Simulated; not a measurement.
## Cost against result

The pair of C2H6 (SMILES CC, atoms 1–8) and N2 (SMILES N#N, atoms 9–10), both closed shells, in one local arrangement (a lower one may exist), relaxed at PBE0-D4/def2-TZVP:

C1  (-0.371, -0.726, -0.526)
C2  (0.208, 0.610, -0.955)
H3  (0.350, -1.306, 0.056)
H4  (-1.262, -0.595, 0.093)
H5  (-0.657, -1.332, -1.389)
H6  (-0.513, 1.187, -1.540)
H7  (1.101, 0.478, -1.571)
H8  (0.491, 1.220, -0.094)
N9  (0.682, -0.178, 3.015)
N10  (-0.029, 0.641, 2.912)
(Å)

Interaction energies are counterpoise-corrected; the time is that of the whole pair.

Program: an electronic-structure code. Basis: as named in each row. Cores are frozen in the correlated methods. B3LYP uses VWN-RPA correlation. Extrapolation: Hartree–Fock as exp(−7.88 √X), correlation as X^−2.97.

Times are rough, for one single point on 4 threads of a shared host (Intel Xeon Platinum 8488C).

The estimate by CCSD(T) at an estimated basis limit (MP2 extrapolated from triple and quadruple zeta, plus CCSD(T) − MP2 in triple zeta) is -2.6 kJ/mol.

```json
{"method": "HF", "basis": "STO-3G", "time (s)": "under 1", "interaction energy (kJ/mol)": "0.8", "method less estimate": "3.4"}
{"method": "PBE-D4", "basis": "STO-3G", "time (s)": "under 1", "interaction energy (kJ/mol)": "-2.4", "method less estimate": "0.3"}
{"method": "SPW92", "basis": "def2-SVP", "time (s)": "under 1", "interaction energy (kJ/mol)": "-3.4", "method less estimate": "-0.7"}
{"method": "B3LYP-D4", "basis": "6-31G", "time (s)": "under 1", "interaction energy (kJ/mol)": "-1.3", "method less estimate": "1.3"}
{"method": "PBE-D4", "basis": "def2-SVP", "time (s)": "under 1", "interaction energy (kJ/mol)": "-2.4", "method less estimate": "0.2"}
{"method": "PBE0-D4", "basis": "def2-SVP", "time (s)": "under 1", "interaction energy (kJ/mol)": "-2.2", "method less estimate": "0.4"}
{"method": "revPBE-D4", "basis": "def2-TZVPPD", "time (s)": "1", "interaction energy (kJ/mol)": "0.3", "method less estimate": "2.9"}
{"method": "PBE-D4", "basis": "def2-TZVPPD", "time (s)": "1", "interaction energy (kJ/mol)": "-2.7", "method less estimate": "-0.1"}
{"method": "BLYP-D4", "basis": "def2-TZVPPD", "time (s)": "1", "interaction energy (kJ/mol)": "-0.2", "method less estimate": "2.4"}
{"method": "PBE0-D4", "basis": "def2-TZVPPD", "time (s)": "1", "interaction energy (kJ/mol)": "-2.4", "method less estimate": "0.2"}
{"method": "wB97M-V", "basis": "def2-SVP", "time (s)": "1", "interaction energy (kJ/mol)": "-2.2", "method less estimate": "0.4"}
{"method": "CCSD(T)", "basis": "def2-SVP", "time (s)": "1", "interaction energy (kJ/mol)": "-0.4", "method less estimate": "2.2"}
{"method": "B3LYP-D4", "basis": "def2-TZVPPD", "time (s)": "1", "interaction energy (kJ/mol)": "-1.2", "method less estimate": "1.4"}
{"method": "HSE06-D4", "basis": "def2-TZVPPD", "time (s)": "1", "interaction energy (kJ/mol)": "-2.4", "method less estimate": "0.2"}
{"method": "r2SCAN-D4", "basis": "def2-TZVPPD", "time (s)": "2", "interaction energy (kJ/mol)": "-2.2", "method less estimate": "0.4"}
{"method": "B97M-V", "basis": "def2-TZVPPD", "time (s)": "3", "interaction energy (kJ/mol)": "-2.5", "method less estimate": "0.1"}
{"method": "B2PLYP", "basis": "def2-TZVPPD", "time (s)": "3", "interaction energy (kJ/mol)": "-0.1", "method less estimate": "2.5"}
{"method": "wB97M-V", "basis": "def2-TZVPPD", "time (s)": "3", "interaction energy (kJ/mol)": "-2.5", "method less estimate": "0.2"}
{"method": "wB97X-V", "basis": "def2-TZVPPD", "time (s)": "3", "interaction energy (kJ/mol)": "-2.9", "method less estimate": "-0.3"}
{"method": "MP2", "basis": "def2-QZVPPD", "time (s)": "14", "interaction energy (kJ/mol)": "-2.9", "method less estimate": "-0.3"}
{"method": "CCSD(T)", "basis": "def2-TZVPPD", "time (s)": "48", "interaction energy (kJ/mol)": "-2.3", "method less estimate": "0.3"}
```

No T1 diagnostic of these runs exceeds 0.014.
